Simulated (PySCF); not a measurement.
Gas-phase reaction: BCl3.NH3 + B2H6 ⇌ 3 BH2 + 3 Cl + NH3

Computed with PySCF and rigid-rotor harmonic-oscillator thermochemistry at 1 bar. S°(298 K) at PBE0/def2-TZVP differs from the NASA 1993 table for BH2 (+14 J/mol/K); whether the harmonic model or the table's entry is off was not settled. † marks an energy on the PBE0/def2-TZVP geometry and frequencies; other levels use their own. MP2 freezes the core. 6-31G* has spherical d functions here. Open shells (unrestricted): BH2 (multiplicity 2), Cl (multiplicity 2, electronic degeneracy 6); the rest are closed-shell singlets. Spin-orbit splitting is ignored; it lowers the true energy and changes the entropy of Cl. B3LYP is the form with VWN-RPA correlation. Adducts (BCl3.NH3) have no counterpoise correction, and HF, PBE, BLYP, B3LYP and PBE0 lack dispersion. BCl3.NH3: computed as isolated molecules; such fragments, hydroxides, amides, oligomers or adducts are transient or little studied in the gas. MP2 isn't extrapolated to the basis-set limit; its ΔH°(298 K) is 1788.5 kJ in def2-SVP and 1832.6 kJ in def2-TZVPP. The harmonic model lacks anharmonicity and excited electronic states, which grow with temperature; levels with a mode under 35 cm⁻¹ are left out. Internal rotation in BCl3.NH3 is treated as a harmonic vibration of one conformer, which makes the entropy rough.

```tsv
level	ΔE electronic, kJ	ΔH°(298 K), kJ	ΔS°(298 K), J/K	ΔG°(1600 K), kJ
B3LYP/6-31G*	1789	1727	717	572
B3LYP/def2-TZVP†	1761	1700	716	545
HF/def2-TZVP†	1333	1272	716	118
M06-2X/def2-TZVP†	1867	1805	716	651
MP2/def2-TZVPP†	1894	1833	716	678
PBE/def2-TZVP†	1896	1835	716	680
PBE0/def2-QZVP†	1866	1804	716	650
LDA/def2-TZVP†	2223	2161	716	1007
ωB97M-V/def2-TZVP†	1901	1839	716	685
ωB97X-V/def2-TZVP†	1877	1816	716	662
```
ΔH° is lowest at HF/def2-TZVP† and highest at LDA/def2-TZVP†. No reference value is set beside these.
